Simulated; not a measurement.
Pulling on the H1–H2 bond in H2 (multiplicity 1 held). Energies count from the point at 0.744 Å.


R- and RO- levels are restricted; in cc, def2 and unpolarised 6-31G sets they are followed outwards from rest. U- levels take the lowest unrestricted solution at each point, which mixes spins at long bonds. Active spaces are followed from rest. Curves can end on different states.

Run with an electronic-structure code (Gaussian orbitals). Values without a source in brackets are computed.

Problem. One of these levels gives 92.52 kcal/mol for the energy at R = 2.976 Å. Which?
A) U-SCS-MP2/cc-pVDZ
B) R-SCS-MP2/cc-pVDZ
C) CASSCF(2,2)/cc-pVDZ

Solution. C, CASSCF(2,2)/cc-pVDZ. The others give 135.04 (R-SCS-MP2/cc-pVDZ), 101.43 (U-SCS-MP2/cc-pVDZ)

Doubts at one or more of the structures used: a restricted determinant that unrestricted orbitals would lower (R-SCS-MP2/cc-pVDZ); a spin-contaminated determinant (U-SCS-MP2/cc-pVDZ).

The program is a first-principles code.
